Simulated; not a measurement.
The volume per atom in a series of structures.

Cell A: CsZnH3 (cubic perovskite, Pm-3m), 5 atoms in the cell; this is a structure built by hand that this text hasn't matched to a measured one, k-point mesh 10×10×10 on the run's own vectors.
```yaml
crystal:
  lattice:
    - [4.11983, 0.00000, 0.00000]
    - [0.00000, 4.11983, 0.00000]
    - [0.00000, 0.00000, 4.11983]
  atoms:
    - { symbol: Cs, position: [0.00000, 0.00000, 0.00000] }
    - { symbol: Zn, position: [0.50000, 0.50000, 0.50000] }
    - { symbol: H, position: [0.50000, 0.50000, 0.00000] }
    - { symbol: H, position: [0.50000, 0.00000, 0.50000] }
    - { symbol: H, position: [0.00000, 0.50000, 0.50000] }
```

Cell B: CsZnH3 (P4/mbm), 20 atoms in the cell; this is a structure built by hand that this text hasn't matched to a measured one, k-point mesh 6×6×5 on the run's own vectors.
```
CELL_PARAMETERS angstrom
      0.00000     0.00000     6.22611
      6.22550     0.00000     0.00000
      0.00000     8.40732     0.00000
ATOMIC_POSITIONS crystal
  Cs 0.00007 0.00002 0.25000
  Cs 0.99993 0.99998 0.75000
  Cs 0.50007 0.49998 0.75000
  Cs 0.49993 0.50002 0.25000
  Zn 0.00000 0.50000 0.50000
  Zn 0.50000 0.00000 0.50000
  Zn 0.50000 0.00000 0.00000
  Zn 0.00000 0.50000 0.00000
  H  0.31449 0.81456 0.00002
  H  0.68551 0.18544 0.99998
  H  0.81449 0.68544 0.99998
  H  0.18551 0.31456 0.00002
  H  0.18551 0.31456 0.49998
  H  0.81449 0.68544 0.50002
  H  0.68551 0.18544 0.50002
  H  0.31449 0.81456 0.49998
  H  0.50009 0.99996 0.25000
  H  0.49991 0.00004 0.75000
  H  0.00009 0.50004 0.75000
  H  0.99991 0.49996 0.25000
```

Computed with an electronic-structure code (plane waves, PAW), the program's default PAW set. Each column's cells are at rest at that level. Cells are local rest points, mostly with their start's symmetry. Larger cells are relaxed on a coarser mesh till forces fall under 0.03 eV/Å, which some starts already meet. The meshes named are those of the closing points.

Values (Å³):

```
system    PBE  r2SCAN (own geometry)
------  -----  ---------------------
A       13.99                  13.69
B       16.29                  15.75
```

With PBE the value of B exceeds that of A by 2.3 Å³. With r2SCAN (own geometry) the value of B exceeds that of A by 2.06 Å³.

The program is a quantum-chemistry and plane-wave code.
